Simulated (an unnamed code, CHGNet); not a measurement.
**Chalcopyrite AgAlSe2: properties by level of theory**

```tsv
level (code)	equilibrium lattice constant a (Å)	c axis length (Å)	formation enthalpy (eV/atom)
CHGNet-r²SCAN	[?]	10.353	-0.757
rVV10 (unnamed code)	6.065	11.083	[?]
r²SCAN (unnamed code)	6.003	10.929	-0.740
r²SCAN-D4 (unnamed code)	5.981	[?]	-0.724
r²SCAN+rVV10 (unnamed code)	5.978	10.862	[?]
HSE06 (unnamed code)	[?]	10.993	[?]
```

What belongs in the gaps?


- CHGNet-r²SCAN, equilibrium lattice constant a (Å): 6.128
- rVV10 (unnamed code), formation enthalpy (eV/atom): -0.595
- r²SCAN-D4 (unnamed code), c axis length (Å): 10.873
- r²SCAN+rVV10 (unnamed code), formation enthalpy (eV/atom): -0.712
- HSE06 (unnamed code), equilibrium lattice constant a (Å): 6.009
- HSE06 (unnamed code), formation enthalpy (eV/atom): -0.771

Caveats: an element that serves as reference has a cell well above its measured volume (r²SCAN). The unnamed code's density-functional and Hartree–Fock values are scalar-relativistic unless marked +SOC, with PAW data made under PBE.

The computed numbers hold no vibrational or temperature effects.
